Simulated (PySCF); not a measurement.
Isomers of C4H8O. Computed with PySCF, TDDFT PBE0/def2-SVPD, vertical, gas phase, core orbitals frozen in the response. Geometries: GFN2-xTB; one conformer of each isolated species. Triplets are in the Tamm–Dancoff approximation. 'Strongest' means the level of largest summed f among the lowest 8 singlets; it needn't be the same kind of state in each.

Question: Rank by computed lowest singlet excitation energy, highest first.
A. `O1CCCC1`
B. `CCC(C)=O`
C. `CC(C)C=O`
D. `CC1COC1`

Answer: D (6.82 eV), A (6.60 eV), B (4.54 eV), C (4.29 eV).

```json
{"SMILES": "CC1COC1", "S1 (eV)": "6.82", "strongest (eV)": "8.57", "f (strongest)": "0.03", "first f ≥ 0.01 (nm)": "182", "LUMO (eV)": "0.75", "T1 (eV)": "6.52", "S1 mainly": "H→L (80%)"}
{"SMILES": "C1CCOC1", "S1 (eV)": "6.60", "strongest (eV)": "8.09", "f (strongest)": "0.02", "first f ≥ 0.01 (nm)": "188", "LUMO (eV)": "0.72", "T1 (eV)": "6.49", "S1 mainly": "H→L (97%)"}
{"SMILES": "CCC(C)=O", "S1 (eV)": "4.54", "strongest (eV)": "8.44", "f (strongest)": "0.02", "first f ≥ 0.01 (nm)": "186", "LUMO (eV)": "-0.39", "T1 (eV)": "3.93", "S1 mainly": "H→L (98%)"}
{"SMILES": "CC(C)C=O", "S1 (eV)": "4.29", "strongest (eV)": "7.99", "f (strongest)": "0.05", "first f ≥ 0.01 (nm)": "163", "LUMO (eV)": "-0.73", "T1 (eV)": "3.64", "S1 mainly": "H→L (98%)"}
```

H and L stand for HOMO and LUMO.

Mean S1 by what the SMILES shows (count): single bonds only 6.71 eV (2); a double or triple bond but no aromatic ring 4.41 eV (2).

- `CC1COC1`: Löwdin shares by element: HOMO oxygen 57%, carbon 20% or more, hydrogen 5% or more (atoms not listed hold the other 18%); LUMO carbon 40% or more, hydrogen 9% or more (atoms not listed hold the other 51%).
- `C1CCOC1`: Löwdin shares by element: HOMO oxygen 57%, carbon 20% or more, hydrogen 6% or more (atoms not listed hold the other 16%); LUMO carbon 50% (atoms not listed hold the other 50%).
- `CCC(C)=O`: S1 has the pattern of n→π* at C=O.
- `CC(C)C=O`: S1 has the pattern of n→π* at C=O.

Run times: 4 timed runs behind this (TDDFT PBE0/def2-SVPD; inputs of 13 atoms) took 14 to 28 s of wall time each, on one thread of Arm Neoverse N1 (where recorded). Some hosts were shared, so the times are rough.
